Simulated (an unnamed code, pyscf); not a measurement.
F–CH₂–F (SMILES FCF) → :HC–F (SMILES [CH]F) [singlet] + HF (SMILES F), a 1,1-elimination on the singlet surface: C–H, C–F broken, F–H formed. PySCF, gas phase, ωB97X-D3(BJ)/def2-SVP geometries. Wave-function energies: unnamed code, frozen core, RHF references. In kJ/mol, from the reactant's lowest minimum found.

```json
[
 {"level": "ωB97M-D3(BJ)/def2-TZVP", "barrier": "347.30", "reaction energy": "+352.21"},
 {"level": "r²SCAN/def2-TZVP", "barrier": "337.18", "reaction energy": "+382.46"},
 {"level": "CCSD(T)/cc-pV(D+d)Z", "barrier": "346.61", "reaction energy": "+341.30"},
 {"level": "CCSDT(Q)/cc-pV(D+d)Z", "barrier": "343.56", "reaction energy": "+340.12"},
 {"level": "CCSD(T)/cc-pV(T+d)Z", "barrier": "354.68", "reaction energy": "+345.88"},
 {"level": "CCSD(T)/cc-pV(Q+d)Z", "barrier": "354.68", "reaction energy": "+346.38"}
]
```

In cc-pV(D+d)Z, going from CCSD(T) to CCSDT(Q) shifts the barrier by -3.05 and the reaction energy by -1.18 kJ/mol. With HF in the quadruple-zeta basis and the correlation energy extrapolated as X⁻³ from X = 3, 4, CCSD(T) gives 355.64 and +348.82; adding the double-zeta shift gives ΔE‡ = 352.59 and ΔE = +347.64 kJ/mol, without core correlation, relativity or geometry relaxation at these levels. On the product side the descent ends in a bound adduct, 44.05 kJ/mol under the separated species and 36.57 kJ/mol under the saddle at ωB97X-D3(BJ)/def2-TZVP. At ωB97M-D3(BJ), r²SCAN the saddle lies under the separated products, which points to a path from their complex (located at ωB97X-D3(BJ) alone). At these two levels parting the products costs more than reaching the saddle, but at every coupled-cluster level shown the saddle lies above the separated products. One saddle was located; it need not be the lowest between these sides. A restricted singlet here is unstable towards spin polarisation, as is usual where a triplet lies low; its energy is less safe.
